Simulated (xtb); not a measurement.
**[C2H2FO2]+ (SMILES [O+]#COCF): GFN1-xTB**


Program for the calculation: xtb 6.7.1.

9 further runs of the same task are left out: 4 that didn't finish, 5 set aside as unsound or not needed.

### Step 1. The molecule

[C2H2FO2]+: 7 atoms, total charge +1, spin state singlet. As SMILES, `[O+]#COCF`. The coordinates come from a GFN2-xTB relaxation. This is one conformer, not always the lowest.

Bond lengths: O1–C2 1.119 Å, C2–O3 1.182 Å, O3–C4 1.515 Å, C4–F5 1.301 Å, C4–H6 1.102 Å, C4–H7 1.102 Å. Angles: O1–C2–O3 175.0°, C2–O3–C4 142.6°, O3–C4–F5 104.4°, O3–C4–H6 107.2°, O3–C4–H7 107.2°, F5–C4–H6 110.9°, F5–C4–H7 110.9°, H6–C4–H7 115.4°.

### Step 2. Energy and gradient at GFN1-xTB

Contents of detailed.inp:

```
$chrg 1
$spin 0
$end
```

Contents of coord:

```
$coord
      2.332262188491     -3.814015340071      2.480945839976  o
      1.663979441778     -2.191420900422      1.299394580554  c
      1.140449716212     -0.463889969073     -0.016251644672  o
     -1.016842730400      1.272182524359     -0.741604120348  c
     -0.033750508586      2.816731275061     -2.382434417099  f
     -1.597007547921      2.288968562975      0.981221392951  h
     -2.489090559573      0.091424949909     -1.621290528623  h
$end
```

Command:

```sh
$ xtb coord --gfn1 --json -I detailed.inp --grad --parallel 1 > xtb.out 2> xtb.err
```

What it wrote (excerpt; [...] marks lines left out):

```text
* xtb version 6.7.1
[...]
[WARNING] Please study the warnings concerning your input carefully
-1- prog_main_parseArguments: The use of '--gfn1' is discouraged, please use '--gfn 1' next time
########################################################################
[...]
          :  # basis functions                  24          :
[...]
          :  # electrons                        28          :
[...]
          :  Hamiltonian                  GFN1-xTB          :
[...]
          :  net charge                          1          :
          :  unpaired electrons                  0          :
[...]
   *** convergence criteria satisfied after 11 iterations ***
[...]
         ::                     SUMMARY                     ::
         :::::::::::::::::::::::::::::::::::::::::::::::::::::
         :: total energy             -19.290786392622 Eh    ::
         :: gradient norm              0.023071565417 Eh/a0 ::
         :: HOMO-LUMO gap              5.082865313676 eV    ::
         ::.................................................::
         :: SCC energy               -19.462098814727 Eh    ::
         :: -> electrostatic           0.226426532613 Eh    ::
         :: repulsion energy           0.172733480035 Eh    ::
         :: dispersion energy         -0.001421057930 Eh    ::
         :: halogen bond corr.         0.000000000000 Eh    ::
         :: add. restraining           0.000000000000 Eh    ::
         :: total charge               1.000000000000 e     ::
         :::::::::::::::::::::::::::::::::::::::::::::::::::::
[...]
        14        2.0000           -0.7559214             -20.5697 (HOMO)
        15                         -0.5691296             -15.4868 (LUMO)
[...]
     #   Z sym  total        # sym  WBO       # sym  WBO       # sym  WBO
 ---------------------------------------------------------------------------
     1   8      2.472 --     2      2.175     3      0.255
     2   6      3.818 --     1      2.175     3      1.588
     3   8      2.520 --     2      1.588     4      0.645     1      0.255
     4   6      3.639 --     5      1.058     6      0.942     7      0.942
                             3      0.645
     5   9      1.169 --     4      1.058
     6   1      0.993 --     4      0.942
     7   1      0.993 --     4      0.942
 ---------------------------------------------------------------------------
[...]
          | TOTAL ENERGY              -19.290786392622 Eh   |
          | GRADIENT NORM               0.023071565417 Eh/α |
          | HOMO-LUMO GAP               5.082865313676 eV   |
           -------------------------------------------------
[...]
```

Standard error:

```text
normal termination of xtb
```

Wall time 0.017 s (1 thread of Arm Neoverse V2, shared host).

### Step 3. Energy and gradient at GFN1-xTB (ddCOSMO acetonitrile)

Contents of xcontrol:

```
$chrg 1
$spin 0
$end
```

Contents of coord:

```
$coord angs
     1.2341800    -2.0182900     1.3128600  O
     0.8805400    -1.1596500     0.6876100  C
     0.6035000    -0.2454800    -0.0086000  O
    -0.5380900     0.6732100    -0.3924400  C
    -0.0178600     1.4905500    -1.2607300  F
    -0.8451000     1.2112700     0.5192400  H
    -1.3171700     0.0483800    -0.8579500  H
$end
```

Command:

```sh
$ xtb coord --gfn1 --grad --input xcontrol --cosmo acetonitrile > xtb.out 2> xtb.err
```

What it wrote (excerpt; [...] marks lines left out):

```text
* xtb version 6.7.1
[...]
[WARNING] Please study the warnings concerning your input carefully
-1- prog_main_parseArguments: The use of '--gfn1' is discouraged, please use '--gfn 1' next time
########################################################################
[...]
      * Solvation model:               COSMO
        Solvent                        acetonitrile
[...]
        Solvent mass                       4.1050E+01 g/mol
[...]
          :  # basis functions                  24          :
[...]
          :  # electrons                        28          :
[...]
          :  Hamiltonian                  GFN1-xTB          :
[...]
          :  net charge                          1          :
          :  unpaired electrons                  0          :
[...]
   *** convergence criteria satisfied after 10 iterations ***
[...]
         ::                     SUMMARY                     ::
         :::::::::::::::::::::::::::::::::::::::::::::::::::::
         :: total energy             -19.413253029149 Eh    ::
         :: w/o Gsasa/hb/shift       -19.403334988095 Eh    ::
         :: gradient norm              0.032294562330 Eh/a0 ::
         :: HOMO-LUMO gap              5.149198770420 eV    ::
         ::.................................................::
         :: SCC energy               -19.584565451259 Eh    ::
         :: -> electrostatic           0.239425621702 Eh    ::
         :: -> Gsolv                  -0.124630319739 Eh    ::
         ::    -> Gelec               -0.114712278685 Eh    ::
         ::    -> Gsasa               -0.009918041054 Eh    ::
         ::    -> Ghb                  0.000000000000 Eh    ::
         ::    -> Gshift               0.000000000000 Eh    ::
         :: repulsion energy           0.172733480039 Eh    ::
         :: dispersion energy         -0.001421057930 Eh    ::
         :: halogen bond corr.         0.000000000000 Eh    ::
[...]
        14        2.0000           -0.5563776             -15.1398 (HOMO)
        15                         -0.3671481              -9.9906 (LUMO)
[...]
          | TOTAL ENERGY              -19.413253029149 Eh   |
          | GRADIENT NORM               0.032294562330 Eh/α |
          | HOMO-LUMO GAP               5.149198770420 eV   |
           -------------------------------------------------
[...]
```

Standard error:

```text
normal termination of xtb
```

It took 0.046 s on 1 thread of Arm Neoverse V2, shared host.

### Step 4. Summary of results

At GFN1-xTB:

| quantity | value |
| --- | --- |
| gas phase: total energy | -19.29079 Eh |
| gas phase: HOMO energy | -20.57 eV |
| gas phase: LUMO energy | -15.49 eV |
| gas phase: HOMO–LUMO gap | 5.08 eV |
| gas phase: dispersion energy | -3.73 kJ/mol |
| gas phase: largest force on an atom | 0.733 eV/Å |
| ddCOSMO, acetonitrile: total energy | -19.41325 Eh |
| ddCOSMO, acetonitrile: HOMO energy | -15.14 eV |
| ddCOSMO, acetonitrile: LUMO energy | -9.99 eV |
| ddCOSMO, acetonitrile: HOMO–LUMO gap | 5.15 eV |
| ddCOSMO, acetonitrile: dispersion energy | -3.73 kJ/mol |
| ddCOSMO, acetonitrile: solvent term in the energy | -327.2 kJ/mol |
| ddCOSMO, acetonitrile: largest force on an atom | 1.064 eV/Å |
| energy change from gas to solvent at fixed shape | -3.332 eV |

The solvent model (ddCOSMO, acetonitrile) lowers the energy by 3.33 eV (−322 kJ/mol) at the same shape. The largest force (ddCOSMO, acetonitrile) is 1.06 eV/Å: the shape isn't a stationary point for this species at this level. The largest force (gas phase) is 0.73 eV/Å: the shape isn't a stationary point for this species at this level. Mulliken charges (ddCOSMO, acetonitrile) run from -0.21 on O3 to +0.84 on C2.
